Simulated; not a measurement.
A nudged elastic band was laid between two geometries of CH$_{2}$NO (5 atoms, charge -1, multiplicity 1).

Level of theory: RKS B3LYP-D4/def2-SVP.

* movable images: 7
* climbing image: yes
* spring: 5.0 eV/Å²
* optimiser: quadratic models (default)
* start path: through a guess of the saddle point
* force threshold: 0.05 eV/Å
* iteration limit: 60
* end points: relaxed

First end point:

```xyz
5
Properties=species:S:1:pos:R:3
N -0.409 0.120 -0.415
C 0.929 -0.338 -0.056
O 0.935 -0.947 1.027
H -0.400 0.985 -0.958
H -1.055 0.180 0.401
```

Last end point:

```xyz
5
Properties=species:S:1:pos:R:3
N -0.376 0.505 -0.578
C 0.694 -0.124 -0.164
O 0.380 -0.800 1.026
H -0.123 0.991 -1.449
H -0.575 -0.572 1.165
```

Question: Which bonds break or form, and what moves?

Answer: Bonds broken: N1–H5. Bonds formed: O3–H5.

Question: What energy profile does the band end with?

Answer: The forces met the threshold. The highest image is number 4 of 0 to 8, 125.5 kJ/mol above the first end and 95.1 kJ/mol above the last; the last end lies 30.4 kJ/mol above the first. A vibrational analysis at the climbing image gives one clearly imaginary mode, 1687i cm⁻¹: a first-order saddle point. The orbitals stay closed-shell, which can raise the energy where a bond breaks towards radicals; this wasn't checked here. Limits of this set-up: an anion without diffuse functions, the dipole of an ion depends on the origin.

| image | path coordinate (Å) | energy (kJ/mol) | N1–H5 (Å) | O3–H5 (Å) |
| --- | --- | --- | --- | --- |
| 0 | 0.00 | 0.0 | 1.04 | 2.37 |
| 1 | 0.25 | 8.0 | 1.04 | 2.22 |
| 2 | 0.49 | 35.0 | 1.05 | 1.93 |
| 3 | 0.74 | 88.6 | 1.13 | 1.63 |
| 4 | 0.99 | 125.5 | 1.31 | 1.35 |
| 5 | 1.18 | 99.1 | 1.47 | 1.15 |
| 6 | 1.38 | 58.3 | 1.66 | 1.02 |
| 7 | 1.57 | 36.9 | 1.85 | 1.00 |
| 8 | 1.77 | 30.4 | 2.06 | 0.99 |

Question: What is the geometry of the highest image?

Answer: 
```xyz
5
Properties=species:S:1:pos:R:3
N -0.330 0.380 -0.385
C 0.842 -0.241 -0.129
O 0.555 -0.870 0.998
H -0.456 0.972 -1.212
H -0.611 -0.242 0.729
```

Question: What are the harmonic wavenumbers there?

Answer: 1687i, 295, 854, 1109, 1114, 1287, 1315, 1867, 3418 cm⁻¹.

Time of the run: 2.5 min on 1 thread of Arm Neoverse V1, on a shared host, peak memory 0.1 GiB.
